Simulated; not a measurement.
Input (B3LYP-D3(BJ)/def2-TZVP):

Input:
```yaml
crystal:
  periodic: [false, false, false]
  atoms:
    - {symbol: O, position_ang: [0.00099809, 0.01389308, 1.14711140]}
    - {symbol: C, position_ang: [0.00924645, 1.12452499, 0.24677396]}
    - {symbol: C, position_ang: [-0.00831003, -1.06235820, 0.31731738]}
    - {symbol: C, position_ang: [0.00561935, 0.80061591, -1.07178213]}
    - {symbol: C, position_ang: [-0.00608590, -0.66131746, -0.98413576]}
    - {symbol: H, position_ang: [0.01719716, 2.05952955, 0.79186404]}
    - {symbol: H, position_ang: [-0.01570943, -2.02795876, 0.80476096]}
    - {symbol: H, position_ang: [-0.01229172, -1.35150690, -1.82255693]}
basis:
  gaussian:
    orbitals: def2-TZVP
hamiltonian:
  xc: b3lyp
  dispersion: d3bj
total_charge: -1
phonons: {temperatures: {t_min: 298.15, t_max: 298.15, t_step: 100}}
```

Output:

```
WARN dft: RAYON_NUM_THREADS=4 ignored (pool sized by the plan → 4); use --threads N
Functional definition: B3LYP
integrals: 0.07 GiB planned
1003 factors; their error is unknown
mean field: 0.77 GiB planned
mean field evaluation 1: about -6237.0251 eV, gradient 5.4e1 eV
mean field evaluation 2: about -6185.4265 eV, gradient 1.3e2 eV
mean field evaluation 4: about -6243.7030 eV, gradient 1.4e1 eV
mean field evaluation 8: about -6244.1109 eV, gradient 1.6e-1 eV
mean field evaluation 16: about -6244.1077 eV, gradient 8.4e-4 eV
mean field -6244.10770288 eV, -229.4667256727 hartree, gradient 6.3e-6 eV, S^2 0.000000; 0 other end points of the search recorded, 0 dependent functions left out
the calculation of the forces begins
reference -6244.10792975 eV, -229.4667340098 hartree; 18, 18 occupied and 155, 155 virtual orbitals, 1003 factors
these checks for a lower state are left out or cut short: stability, starts, cluster_reference, orbital_swaps, neighbouring_geometries, increment
integrals: 0.07 GiB planned
1003 factors; their error is unknown
mean field: 0.77 GiB planned
mean field evaluation 32: about -6244.1076 eV, gradient 3.3e-6 eV
mean field -6244.10760009 eV, -229.4667218953 hartree, gradient 3.3e-6 eV, S^2 0.000000; 0 other end points of the search recorded, 0 dependent functions left out
the calculation of the forces begins
reference -6244.10782697 eV, -229.4667302330 hartree; 18, 18 occupied and 155, 155 virtual orbitals, 1003 factors
these checks for a lower state are left out or cut short: stability, starts, cluster_reference, orbital_swaps, neighbouring_geometries, increment
integrals: 0.07 GiB planned
1003 factors; their error is unknown
mean field: 0.77 GiB planned
mean field -6244.10759297 eV, -229.4667216336 hartree, gradient 3.3e-6 eV, S^2 0.000000; 0 other end points of the search recorded, 0 dependent functions left out
the calculation of the forces begins
reference -6244.10781983 eV, -229.4667299703 hartree; 18, 18 occupied and 155, 155 virtual orbitals, 1003 factors
these checks for a lower state are left out or cut short: stability, starts, cluster_reference, orbital_swaps, neighbouring_geometries, increment
integrals: 0.07 GiB planned
1003 factors; their error is unknown
mean field: 0.77 GiB planned
mean field -6244.10762891 eV, -229.4667229542 hartree, gradient 3.3e-6 eV, S^2 0.000000; 0 other end points of the search recorded, 0 dependent functions left out
the calculation of the forces begins
reference -6244.10785575 eV, -229.4667312904 hartree; 18, 18 occupied and 155, 155 virtual orbitals, 1003 factors
these checks for a lower state are left out or cut short: stability, starts, cluster_reference, orbital_swaps, neighbouring_geometries, increment
integrals: 0.07 GiB planned
1003 factors; their error is unknown
mean field: 0.77 GiB planned
mean field -6244.10763070 eV, -229.4667230201 hartree, gradient 3.3e-6 eV, S^2 0.000000; 0 other end points of the search recorded, 0 dependent functions left out
the calculation of the forces begins
reference -6244.10785760 eV, -229.4667313583 hartree; 18, 18 occupied and 155, 155 virtual orbitals, 1003 factors
these checks for a lower state are left out or cut short: stability, starts, cluster_reference, orbital_swaps, neighbouring_geometries, increment
integrals: 0.07 GiB planned
1003 factors; their error is unknown
mean field: 0.77 GiB planned
mean field -6244.10733430 eV, -229.4667121275 hartree, gradient 3.3e-6 eV, S^2 0.000000; 0 other end points of the search recorded, 0 dependent functions left out
the calculation of the forces begins
reference -6244.10756114 eV, -229.4667204640 hartree; 18, 18 occupied and 155, 155 virtual orbitals, 1003 factors
these checks for a lower state are left out or cut short: stability, starts, cluster_reference, orbital_swaps, neighbouring_geometries, increment
[...]
reference -6244.10768352 eV, -229.4667249611 hartree; 18, 18 occupied and 155, 155 virtual orbitals, 1003 factors
these checks for a lower state are left out or cut short: stability, starts, cluster_reference, orbital_swaps, neighbouring_geometries, increment
integrals: 0.07 GiB planned
1003 factors; their error is unknown
mean field: 0.77 GiB planned
mean field -6244.10761281 eV, -229.4667223626 hartree, gradient 3.3e-6 eV, S^2 0.000000; 0 other end points of the search recorded, 0 dependent functions left out
the calculation of the forces begins
reference -6244.10783964 eV, -229.4667306985 hartree; 18, 18 occupied and 155, 155 virtual orbitals, 1003 factors
these checks for a lower state are left out or cut short: stability, starts, cluster_reference, orbital_swaps, neighbouring_geometries, increment
integrals: 0.07 GiB planned
1003 factors; their error is unknown
mean field: 0.77 GiB planned
mean field -6244.10752817 eV, -229.4667192521 hartree, gradient 3.3e-6 eV, S^2 0.000000; 0 other end points of the search recorded, 0 dependent functions left out
the calculation of the forces begins
reference -6244.10775507 eV, -229.4667275906 hartree; 18, 18 occupied and 155, 155 virtual orbitals, 1003 factors
these checks for a lower state are left out or cut short: stability, starts, cluster_reference, orbital_swaps, neighbouring_geometries, increment
integrals: 0.07 GiB planned
1003 factors; their error is unknown
mean field: 0.77 GiB planned
mean field -6244.10763973 eV, -229.4667233520 hartree, gradient 3.3e-6 eV, S^2 0.000000; 0 other end points of the search recorded, 0 dependent functions left out
the calculation of the forces begins
reference -6244.10786662 eV, -229.4667316899 hartree; 18, 18 occupied and 155, 155 virtual orbitals, 1003 factors
these checks for a lower state are left out or cut short: stability, starts, cluster_reference, orbital_swaps, neighbouring_geometries, increment
integrals: 0.07 GiB planned
1003 factors; their error is unknown
mean field: 0.77 GiB planned
mean field -6244.10759480 eV, -229.4667217009 hartree, gradient 3.3e-6 eV, S^2 0.000000; 0 other end points of the search recorded, 0 dependent functions left out
the calculation of the forces begins
reference -6244.10782165 eV, -229.4667300374 hartree; 18, 18 occupied and 155, 155 virtual orbitals, 1003 factors
these checks for a lower state are left out or cut short: stability, starts, cluster_reference, orbital_swaps, neighbouring_geometries, increment
integrals: 0.07 GiB planned
1003 factors; their error is unknown
mean field: 0.77 GiB planned
mean field evaluation 192: about -6244.1110 eV, gradient 3.3e-4 eV
mean field -6244.10768661 eV, -229.4667250745 hartree, gradient 3.3e-6 eV, S^2 0.000000; 0 other end points of the search recorded, 0 dependent functions left out
the calculation of the forces begins
reference -6244.10791350 eV, -229.4667334126 hartree; 18, 18 occupied and 155, 155 virtual orbitals, 1003 factors
these checks for a lower state are left out or cut short: stability, starts, cluster_reference, orbital_swaps, neighbouring_geometries, increment
integrals: 0.07 GiB planned
1003 factors; their error is unknown
mean field: 0.77 GiB planned
mean field -6244.10767521 eV, -229.4667246557 hartree, gradient 3.3e-6 eV, S^2 0.000000; 0 other end points of the search recorded, 0 dependent functions left out
the calculation of the forces begins
reference -6244.10790205 eV, -229.4667329920 hartree; 18, 18 occupied and 155, 155 virtual orbitals, 1003 factors
these checks for a lower state are left out or cut short: stability, starts, cluster_reference, orbital_swaps, neighbouring_geometries, increment
integrals: 0.07 GiB planned
1003 factors; their error is unknown
mean field: 0.77 GiB planned
mean field -6244.10758902 eV, -229.4667214884 hartree, gradient 3.3e-6 eV, S^2 0.000000; 0 other end points of the search recorded, 0 dependent functions left out
the calculation of the forces begins
reference -6244.10781588 eV, -229.4667298252 hartree; 18, 18 occupied and 155, 155 virtual orbitals, 1003 factors
these checks for a lower state are left out or cut short: stability, starts, cluster_reference, orbital_swaps, neighbouring_geometries, increment
integrals: 0.07 GiB planned
1003 factors; their error is unknown
mean field: 0.77 GiB planned
mean field -6244.10763615 eV, -229.4667232205 hartree, gradient 3.3e-6 eV, S^2 0.000000; 0 other end points of the search recorded, 0 dependent functions left out
the calculation of the forces begins
reference -6244.10786303 eV, -229.4667315581 hartree; 18, 18 occupied and 155, 155 virtual orbitals, 1003 factors
these checks for a lower state are left out or cut short: stability, starts, cluster_reference, orbital_swaps, neighbouring_geometries, increment
integrals: 0.07 GiB planned
1003 factors; their error is unknown
mean field: 0.77 GiB planned
mean field evaluation 224: about -6244.1077 eV, gradient 3.5e-4 eV
mean field -6244.10769291 eV, -229.4667253062 hartree, gradient 3.3e-6 eV, S^2 0.000000; 0 other end points of the search recorded, 0 dependent functions left out
the calculation of the forces begins
reference -6244.10791980 eV, -229.4667336444 hartree; 18, 18 occupied and 155, 155 virtual orbitals, 1003 factors
these checks for a lower state are left out or cut short: stability, starts, cluster_reference, orbital_swaps, neighbouring_geometries, increment
integrals: 0.07 GiB planned
1003 factors; their error is unknown
mean field: 0.77 GiB planned
mean field -6244.10767444 eV, -229.4667246275 hartree, gradient 3.3e-6 eV, S^2 0.000000; 0 other end points of the search recorded, 0 dependent functions left out
the calculation of the forces begins
reference -6244.10790128 eV, -229.4667329638 hartree; 18, 18 occupied and 155, 155 virtual orbitals, 1003 factors
these checks for a lower state are left out or cut short: stability, starts, cluster_reference, orbital_swaps, neighbouring_geometries, increment
integrals: 0.07 GiB planned
1003 factors; their error is unknown
mean field: 0.77 GiB planned
mean field -6244.10763965 eV, -229.4667233489 hartree, gradient 3.3e-6 eV, S^2 0.000000; 0 other end points of the search recorded, 0 dependent functions left out
the calculation of the forces begins
reference -6244.10786649 eV, -229.4667316853 hartree; 18, 18 occupied and 155, 155 virtual orbitals, 1003 factors
these checks for a lower state are left out or cut short: stability, starts, cluster_reference, orbital_swaps, neighbouring_geometries, increment
integrals: 0.07 GiB planned
1003 factors; their error is unknown
mean field: 0.77 GiB planned
mean field -6244.10766706 eV, -229.4667243564 hartree, gradient 3.3e-6 eV, S^2 0.000000; 0 other end points of the search recorded, 0 dependent functions left out
the calculation of the forces begins
reference -6244.10789395 eV, -229.4667326944 hartree; 18, 18 occupied and 155, 155 virtual orbitals, 1003 factors
these checks for a lower state are left out or cut short: stability, starts, cluster_reference, orbital_swaps, neighbouring_geometries, increment
integrals: 0.07 GiB planned
1003 factors; their error is unknown
mean field: 0.77 GiB planned
mean field evaluation 256: about -6244.1077 eV, gradient 2.1e-6 eV
mean field -6244.10765041 eV, -229.4667237445 hartree, gradient 3.3e-6 eV, S^2 0.000000; 0 other end points of the search recorded, 0 dependent functions left out
the calculation of the forces begins
reference -6244.10787729 eV, -229.4667320821 hartree; 18, 18 occupied and 155, 155 virtual orbitals, 1003 factors
these checks for a lower state are left out or cut short: stability, starts, cluster_reference, orbital_swaps, neighbouring_geometries, increment
integrals: 0.07 GiB planned
1003 factors; their error is unknown
mean field: 0.77 GiB planned
mean field -6244.10767892 eV, -229.4667247920 hartree, gradient 3.3e-6 eV, S^2 0.000000; 0 other end points of the search recorded, 0 dependent functions left out
the calculation of the forces begins
reference -6244.10790577 eV, -229.4667331288 hartree; 18, 18 occupied and 155, 155 virtual orbitals, 1003 factors
Total energy: -6244.37808216 eV, -229.4766619279 hartree
Atom 0 at     0.000998     0.013893     1.147111 Å, force    -0.000004    -0.000407    -0.000330 eV/Å
Atom 1 at     0.009246     1.124525     0.246774 Å, force     0.000002     0.000218     0.000053 eV/Å
Atom 2 at    -0.008310    -1.062358     0.317317 Å, force    -0.000002    -0.000328     0.000921 eV/Å
Atom 3 at     0.005619     0.800616    -1.071782 Å, force    -0.000003    -0.000392    -0.000053 eV/Å
Atom 4 at    -0.006086    -0.661317    -0.984136 Å, force     0.000006     0.000740    -0.000240 eV/Å
Atom 5 at     0.017197     2.059530     0.791864 Å, force     0.000001     0.000111    -0.000026 eV/Å
Atom 6 at    -0.015709    -2.027959     0.804761 Å, force     0.000002     0.000205    -0.000173 eV/Å
Atom 7 at    -0.012292    -1.351507    -1.822557 Å, force    -0.000001    -0.000148    -0.000153 eV/Å
Dipole moment:    -0.004573    -0.633574     0.685499 e Å
Vibrations: 606.35 614.12 651.65 702.32 785.89 824.46 863.43 915.98 1026.00 1069.94 1137.95 1242.45 1321.12 1432.56 1497.37 3120.71 3175.79 3187.72 cm⁻¹, zero-point energy 1.498709 eV
```
